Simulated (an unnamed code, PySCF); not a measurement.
Pulling on the O1–H2 bond in H2O (SMILES O) (multiplicity 1 held, fragments rigid). Energies count from the point at 0.963 Å.
Geometry at that point (charge 0, multiplicity 1):
```csv
atom,x (Å),y (Å),z (Å)
O,-0.0006,0.1169,0.0000
H,-0.7628,-0.4711,0.0000
H,0.7672,-0.4639,0.0000
```

R- and RO- levels are restricted; in cc, def2 and unpolarised 6-31G sets they are followed outwards from rest. Unrestricted levels (U-) break spin symmetry where that is lower. Active spaces are followed from a long bond inwards. Curves can end on different states.

Frozen-core correlation. Rows in 3-21G carry no dispersion term and start afresh at each structure.

Programs: unnamed code (Gaussian orbitals); PySCF for 3-21G rows. Each number belongs to the level named beside it.

```
level                                energy at R = 3.081 Å (kJ/mol)
-----------------------------------  ------------------------------
R-HF/3-21G                                                    940.7
U-PBE/cc-pVTZ                                                 510.7
U-r2SCAN/cc-pVTZ                                              499.9
U-wB97X-V/cc-pVTZ                                             508.1
R-MP2/cc-pVTZ                                                     …
U-SCS-MP2/cc-pVTZ                                             518.3
R-CCSD(T)/cc-pVTZ                                             474.2
R-CCSDT(Q)/cc-pVTZ                                            505.4
FIC-MRCISD+Q on CASSCF(2,2)/cc-pVTZ                           504.5
```

At this length restricted CCSD(T) has broken down: its 474.2 kJ/mol lies below the multireference 504.5 because the perturbative triples overshoot on a closed-shell reference, which is a failure of the method and not the bond's true energy.

What belongs in the gaps?


- R-MP2/cc-pVTZ, energy at R = 3.081 Å (kJ/mol): 607.6

Doubts at one or more of the structures used: a restricted determinant that unrestricted orbitals would lower (R-HF/3-21G, R-MP2/cc-pVTZ, R-CCSD(T)/cc-pVTZ, R-CCSDT(Q)/cc-pVTZ); a spin-contaminated determinant (U-PBE/cc-pVTZ, U-r2SCAN/cc-pVTZ, U-wB97X-V/cc-pVTZ, U-SCS-MP2/cc-pVTZ); other coupled-cluster roots lie near (R-CCSD(T)/cc-pVTZ, R-CCSDT(Q)/cc-pVTZ); T1 above 0.05 (R-CCSDT(Q)/cc-pVTZ).

The unnamed code is a quantum-chemistry and plane-wave program.
